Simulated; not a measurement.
Nudged elastic band run: ClH4Si

Input file:

```yaml
crystal:
  periodic: [false, false, false]
  atoms:
    - { symbol: Si, position_ang: [0.06256, -1.0e-06, -0.109892] }
    - { symbol: H, position_ang: [0.211074, 2.0e-06, 2.008878] }
    - { symbol: H, position_ang: [1.394102, 0.0, -0.805102] }
    - { symbol: H, position_ang: [-0.726968, 1.247162, -0.379795] }
    - { symbol: H, position_ang: [-0.726968, -1.247162, -0.379799] }
    - { symbol: Cl, position_ang: [-0.212399, 0.0, 3.297109] }
magnetization:
  spin_polarized: true
  initial_magnetization: 1
basis:
  gaussian: { orbitals: def2-SVP }
hamiltonian:
  xc: pbe
  dispersion: d4
neb:
  order_check: false
  images: 5
  f_tol: 0.05
  max_iterations: 60
  final_atoms:
    - { symbol: Si, position_ang: [-0.01467329, 2.3e-07, -0.11867687] }
    - { symbol: H, position_ang: [0.02912821, 4.0e-08, 1.99853509] }
    - { symbol: H, position_ang: [1.41857245, 2.8e-07, -0.56449749] }
    - { symbol: H, position_ang: [-0.7441948, 1.24893726, -0.51980317] }
    - { symbol: H, position_ang: [-0.74419478, -1.24893674, -0.51980339] }
    - { symbol: Cl, position_ang: [0.05676321, -7.0e-08, 3.35564483] }
  initial_path:
    images:
      - { positions_ang: [[0.06256, -1.0e-06, -0.109892], [0.211074, 2.0e-06, 2.008878], [1.394102, 0.0, -0.805102], [-0.726968, 1.247162, -0.379795], [-0.726968, -1.247162, -0.379799], [-0.212399, 0.0, 3.297109]] }
      - { positions_ang: [[0.03846386, -5.9e-07, -0.07323407], [0.14663547, 1.34e-06, 1.90920562], [1.38242747, 1.0e-07, -0.70613011], [-0.71969695, 1.22857477, -0.41153035], [-0.71969695, -1.22857457, -0.41153311], [-0.1267319, -6.0e-08, 3.32462103]] }
      - { positions_ang: [[0.01436771, -1.7e-07, -0.03657615], [0.08219694, 6.9e-07, 1.80953323], [1.37075295, 2.0e-07, -0.60715822], [-0.7124259, 1.20998753, -0.4432657], [-0.7124259, -1.20998714, -0.44326722], [-0.04106481, -1.1e-07, 3.35213306]] }
      - { positions_ang: [[-0.00972843, 2.4e-07, 8.178e-05], [0.01775841, 3.0e-08, 1.70986085], [1.35907842, 3.0e-07, -0.50818633], [-0.70515485, 1.1914003, -0.47500105], [-0.70515485, -1.1913997, -0.47500134], [0.04460229, -1.7e-07, 3.37964509]] }
      - { positions_ang: [[-0.01137672, 2.4e-07, -0.03950444], [0.02154834, 4.0e-08, 1.8060856], [1.37890977, 2.9e-07, -0.52695672], [-0.71816817, 1.21057929, -0.48993509], [-0.71816816, -1.21057871, -0.48993535], [0.04865593, -1.4e-07, 3.371645]] }
      - { positions_ang: [[-0.013025, 2.3e-07, -0.07909066], [0.02533828, 4.0e-08, 1.90231034], [1.39874111, 2.9e-07, -0.5457271], [-0.73118148, 1.22975827, -0.50486913], [-0.73118147, -1.22975773, -0.50486937], [0.05270957, -1.1e-07, 3.36364492]] }
      - { positions_ang: [[-0.01467329, 2.3e-07, -0.11867687], [0.02912821, 4.0e-08, 1.99853509], [1.41857245, 2.8e-07, -0.56449749], [-0.7441948, 1.24893726, -0.51980317], [-0.74419478, -1.24893674, -0.51980339], [0.05676321, -7.0e-08, 3.35564483]] }
```

Launched with:

```bash
$ dft run input.yaml --threads 1 --pin off --max-ram 2048MiB --backend cpu --events-out ev --progress --plain --runs-dir out
```

Output, in part (warnings, iteration lines, the closing report on the highest movable image, with atoms numbered from 0):

```
NEB end point (image 0): max|allowed force component| = 8.754e-3 eV/Å (the criterion of neb.relax_end_points is 1.000e-2)
NEB end point (image 6): max|allowed force component| = 2.058e-3 eV/Å (the criterion of neb.relax_end_points is 1.000e-2)
NEB iter   1: max|band force component| = 1.053e0 eV/Å  barrier→ = 0.2219 eV  barrier← = 0.2191 eV  Δτ_max = 0.1620 Å  (455 SCF iters)
NEB iter   2: max|band force component| = 1.037e0 eV/Å  barrier→ = 0.1234 eV  barrier← = 0.1206 eV  Δτ_max = 0.0825 Å  (136 SCF iters)
NEB iter   3: max|band force component| = 4.614e-1 eV/Å  barrier→ = 0.0587 eV  barrier← = 0.0558 eV  CI = image 3  Δτ_max = 0.0872 Å  (134 SCF iters)
NEB iter   4: max|band force component| = 3.556e-1 eV/Å  barrier→ = 0.0444 eV  barrier← = 0.0416 eV  CI = image 3  Δτ_max = 0.1660 Å  (137 SCF iters)
NEB iter   5: max|band force component| = 6.897e-1 eV/Å  barrier→ = 0.0133 eV  barrier← = 0.0105 eV  CI = image 3  Δτ_max = 0.0725 Å  (138 SCF iters)
NEB iter   6: max|band force component| = 4.528e-1 eV/Å  barrier→ = 0.0214 eV  barrier← = 0.0186 eV  CI = image 3  Δτ_max = 0.0530 Å  (132 SCF iters)
NEB iter   7: max|band force component| = 1.784e-1 eV/Å  barrier→ = 0.0198 eV  barrier← = 0.0170 eV  CI = image 3  Δτ_max = 0.0817 Å  (128 SCF iters)
NEB iter   8: max|band force component| = 1.101e-1 eV/Å  barrier→ = 0.0112 eV  barrier← = 0.0084 eV  CI = image 3  Δτ_max = 0.1031 Å  (132 SCF iters)
NEB iter   9: max|band force component| = 9.400e-2 eV/Å  barrier→ = 0.0040 eV  barrier← = 0.0012 eV  CI = image 3  Δτ_max = 0.0887 Å  (131 SCF iters)
NEB iter  10: max|band force component| = 1.229e-1 eV/Å  barrier→ = 0.0030 eV  barrier← = 0.0002 eV  CI = image 3  Δτ_max = 0.0449 Å  (134 SCF iters)
NEB iter  11: max|band force component| = 3.769e-1 eV/Å  barrier→ = 0.0019 eV  barrier← = -0.0010 eV  CI = image 5  Δτ_max = 0.0448 Å  (124 SCF iters)
NEB iter  12: max|band force component| = 5.317e-1 eV/Å  barrier→ = 0.0024 eV  barrier← = -0.0004 eV  CI = image 5  Δτ_max = 0.0663 Å  (130 SCF iters)
NEB iter  13: max|band force component| = 4.346e-1 eV/Å  barrier→ = 0.0029 eV  barrier← = 0.0001 eV  CI = image 3  Δτ_max = 0.0549 Å  (130 SCF iters)
NEB iter  14: max|band force component| = 4.173e-1 eV/Å  barrier→ = 0.0022 eV  barrier← = -0.0006 eV  CI = image 5  Δτ_max = 0.1709 Å  (132 SCF iters)
NEB iter  15: max|band force component| = 1.066e-1 eV/Å  barrier→ = 0.0035 eV  barrier← = 0.0006 eV  CI = image 3  Δτ_max = 0.0603 Å  (131 SCF iters)
NEB iter  16: max|band force component| = 5.926e-2 eV/Å  barrier→ = 0.0026 eV  barrier← = -0.0002 eV  CI = image 5  Δτ_max = 0.0319 Å  (127 SCF iters)
NEB iter  17: max|band force component| = 2.051e-2 eV/Å  barrier→ = 0.0028 eV  barrier← = -0.0000 eV  CI = image 5  Δτ_max = 0.0000 Å  (250 SCF iters)
Total energy: -20447.77281788 eV, -751.4417910587 hartree
Atom 0 at    -0.007173     0.000003    -0.119763 Å, force    -0.000398    -0.000000     0.004788 eV/Å
Atom 1 at     0.048050     0.000010     1.999576 Å, force     0.000923     0.000001     0.013374 eV/Å
Atom 2 at     1.420087     0.000000    -0.585169 Å, force    -0.000547     0.000000    -0.001342 eV/Å
Atom 3 at    -0.742660     1.248901    -0.510282 Å, force     0.000587    -0.000480     0.000340 eV/Å
Atom 4 at    -0.742660    -1.248900    -0.510263 Å, force     0.000587     0.000480     0.000341 eV/Å
Atom 5 at     0.025756    -0.000013     3.357299 Å, force    -0.001152    -0.000000    -0.017501 eV/Å
Dipole moment:    -0.000247     0.000004    -0.483380 e Å
```

It converged. The highest image is an end point: on this band no image between the ends rises above it. A vibrational analysis next to that end finds imaginary modes (82i, 75i cm⁻¹), so it isn't a minimum.

Final band:

| image | path coordinate (Å) | energy (kcal/mol) |
| --- | --- | --- |
| 0 | 0.00 | 0.0 |
| 1 | 0.09 | 0.0 |
| 2 | 0.17 | 0.0 |
| 3 | 0.25 | 0.0 |
| 4 | 0.34 | 0.1 |
| 5 | 0.42 | 0.1 |
| 6 | 0.47 | 0.1 |

Run time: 2.3 min on 1 thread of Arm Neoverse V2, on a shared host, peak memory 0.12 GiB.
